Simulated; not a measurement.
Input file:

```yaml
crystal:
  periodic: [false, false, false]
  atoms:
    - {symbol: Cl, position_ang: [0.000000, 0.000000, -1.537600]}
    - {symbol: H, position_ang: [0.000000, 0.000000, -0.258800]}
    - {symbol: Cl, position_ang: [0.000000, 0.000000, 1.796400]}
basis:
  gaussian: {orbitals: "6-31++G**"}
magnetization: {spin_polarized: false, initial_magnetization: 1}
hamiltonian: {xc: {name: r2SCAN}}
correlation: {method: bccd_t, electrons: valence}
accuracy: high
```

```sh
$ dft run in.yaml --threads 1 --pin off --events-out ev --progress --plain --max-ram 2393MiB
```

(1) Roughly how long does this take on 1 thread of Arm Neoverse V2, shared host, and how much host memory?

```
878 factors; integrals over basis functions are off by at most 4.2e-9 eV
mean field evaluation 1: about -25056.9947 eV, gradient 1.1e1 eV
mean field evaluation 2: about -25056.9953 eV, gradient 1.0e1 eV
mean field evaluation 4: about -25057.0955 eV, gradient 7.7e0 eV
mean field evaluation 8: about -25056.9156 eV, gradient 7.6e0 eV
mean field evaluation 16: about -25057.3720 eV, gradient 2.6e-5 eV
mean field evaluation 32: about -25057.3720 eV, gradient 1.3e-8 eV
mean field evaluation 64: about -25057.3720 eV, gradient 8.9e-9 eV
mean field evaluation 96: about -25057.3681 eV, gradient 1.6e-1 eV
mean field evaluation 128: about -25056.5654 eV, gradient 3.9e0 eV
mean field evaluation 160: about -25057.2296 eV, gradient 9.5e-4 eV
mean field -25057.37196092 eV, -920.8414350671 hartree, gradient 1.7e-8 eV, S^2 0.750000; 14 other end points of the search recorded, 0 dependent functions left out
...
cycle  12  -8.49172635 eV  change    3.8e-7 eV  update   2.0e-6
cycle  13  -8.49172645 eV  change   -1.0e-7 eV  update   5.7e-7
cycle  14  -8.49172646 eV  change   -8.5e-9 eV  update   2.4e-7
cycle  15  -8.49172638 eV  change    8.1e-8 eV  update   8.4e-8
cycle  16  -8.49172635 eV  change    3.1e-8 eV  update   2.9e-8
cycle  17  -8.49172619 eV  change    1.6e-7 eV  update   7.2e-8
cycle  18  -8.49172615 eV  change    3.6e-8 eV  update   2.4e-8
cycle  19  -8.49172615 eV  change    2.8e-9 eV  update   1.1e-8
cycle  20  -8.49172615 eV  change  -6.0e-11 eV  update   2.5e-9
cycle  21  -8.49172615 eV  change   4.9e-10 eV  update   1.2e-9
perturbative correction -0.13172027 eV, -0.0048406306 hartree
Total energy: -25028.81315344 eV, -919.7919182502 hartree
```

## Answers

(1) 46 s wall and 0.27 GiB.
